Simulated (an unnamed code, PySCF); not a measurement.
Pulling on the C1–Cl2 bond in CH3Cl (SMILES CCl) (multiplicity 1 held, fragments rigid). Energies count from the point at 1.794 Å.
Geometry at that point (charge 0, multiplicity 1):
```tsv
atom	x (Å)	y (Å)	z (Å)
C	-1.1320	-0.0580	-0.0264
Cl	0.6595	0.0338	0.0154
H	-1.4222	-0.7002	-0.8524
H	-1.4752	-0.4716	0.9171
H	-1.5225	0.9452	-0.1677
```

R- and RO- levels are restricted; in cc, def2 and unpolarised 6-31G sets they are followed outwards from rest. Unrestricted levels (U-) break spin symmetry where that is lower. Levels need not reach the same state.

Cores are frozen in the correlated methods. Rows in 3-21G, 6-31G* carry no dispersion term and start afresh at each structure (6-31G* with six Cartesian d functions). MP2/6-31G* freezes PySCF's default core.

Programs: unnamed code (Gaussian orbitals); PySCF for 3-21G rows, 6-31G* rows.

Question: One of these levels gives 158.29 kcal/mol for the energy at R = 5.742 Å. Which one is it?
A) U-PBE/cc-pV(T+d)Z
B) R-CCSD(T)/cc-pV(T+d)Z
C) R-MP2/6-31G*
D) R-HF/3-21G

Answer: D, R-HF/3-21G. The others give 93.58 (U-PBE/cc-pV(T+d)Z), 120.68 (R-MP2/6-31G*), -34.03 (R-CCSD(T)/cc-pV(T+d)Z). The negative R-CCSD(T) value is a failure of the method, not the bond's true energy: on a closed-shell reference its curve turns over as the bond breaks, here falling below the bonded minimum.

Doubts at one or more of the structures used: a restricted determinant that unrestricted orbitals would lower (R-HF/3-21G, R-MP2/6-31G*, R-CCSD(T)/cc-pV(T+d)Z); a spin-contaminated determinant (U-PBE/cc-pV(T+d)Z); other coupled-cluster roots lie near (R-CCSD(T)/cc-pV(T+d)Z); T1 above 0.05 (R-CCSD(T)/cc-pV(T+d)Z).

The unnamed code is a quantum-chemistry and plane-wave program.
